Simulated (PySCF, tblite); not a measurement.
Isomers of C5H10N (doublet state). All values are computed: GFN2-xTB (tblite) harmonic vibrations without scaling, gas phase. The method is semi-empirical: single wavenumbers can be off by several per cent or more. One conformer each. Open shells enter through the occupations alone, without spin polarisation, and single modes of such species can be off by tens of per cent.

Electronic energies: B3LYP/pcH-1 single points on the GFN2-xTB geometries (PySCF, gas phase).

```tsv
SMILES	electronic energy, lowest = 0 (kJ/mol)
C=C[C@@H](C)[N]C	87.0
[H]/[C]=C\CCCN	140.4
C[C@@H]1CC[CH]N1	0.0
[H]/N=[C]/C(C)(C)C	26.8
CN1C[CH]CC1	55.0
C[CH][C@@H]1CCN1	114.5
```

Task: How do GFN2-xTB zero-point energies change the relative energies?

Result: 
```tsv
SMILES	ZPE (kJ/mol)	of it from modes above 1550 cm⁻¹	electronic (kJ/mol)	with ZPE, lowest = 0 (kJ/mol)	lowest mode (cm⁻¹)	rings
C[C@@H]1CC[CH]N1	368.1	180.6	0.0	0.0	134	1
[H]/N=[C]/C(C)(C)C	362.7	194.4	26.8	21.3	34	0
CN1C[CH]CC1	362.6	174.0	55.0	49.5	142	1
C=C[C@@H](C)[N]C	356.0	188.6	87.0	74.9	53	0
C[CH][C@@H]1CCN1	363.7	180.5	114.5	110.0	58	1
[H]/[C]=C\CCCN	361.4	203.2	140.4	133.7	66	0
```

The zero-point energies span 12.1 kJ/mol, from `C=C[C@@H](C)[N]C` to `C[C@@H]1CC[CH]N1`. The order is unchanged.

Task: And how do the electronic energies of GFN2-xTB itself compare?

Result: `C[C@@H]1CC[CH]N1` 0.0; `[H]/N=[C]/C(C)(C)C` 94.9; `CN1C[CH]CC1` 33.0; `C=C[C@@H](C)[N]C` 127.6; `C[CH][C@@H]1CCN1` 104.8; `[H]/[C]=C\CCCN` 223.0 kJ/mol, lowest = 0. Against the energies above, taken from the same isomer `C[C@@H]1CC[CH]N1`, the largest difference is 82.6 kJ/mol.

Task: What do entropy and thermal enthalpy add at 298.15 K and 1 bar (rigid rotor, harmonic oscillator, one conformer each)?

Result: 
```
            SMILES  point group  symmetry number  S (J/(mol K))  H − H(0) (kJ/mol)  ZPE + H − H(0) − TS (kJ/mol)
  C[C@@H]1CC[CH]N1           C1                1          333.0              19.67                         288.5
[H]/N=[C]/C(C)(C)C           C1                1          366.7              23.67                         277.0
       CN1C[CH]CC1           C1                1          334.9              19.95                         282.7
  C=C[C@@H](C)[N]C           C1                1          377.9              24.18                         267.5
  C[CH][C@@H]1CCN1           C1                1          356.8              21.42                         278.7
    [H]/[C]=C\CCCN           C1                1          366.6              23.10                         275.2
```

S holds R ln(2S + 1) for the spin.

Wall-clock times with 16 atoms in the input: PySCF (6 runs), 38 to 92 s each. They ran on one thread of various AMD EPYC, Arm Neoverse and Intel Xeon processors. Each time covers all that its run computed. The hosts were shared with other jobs.
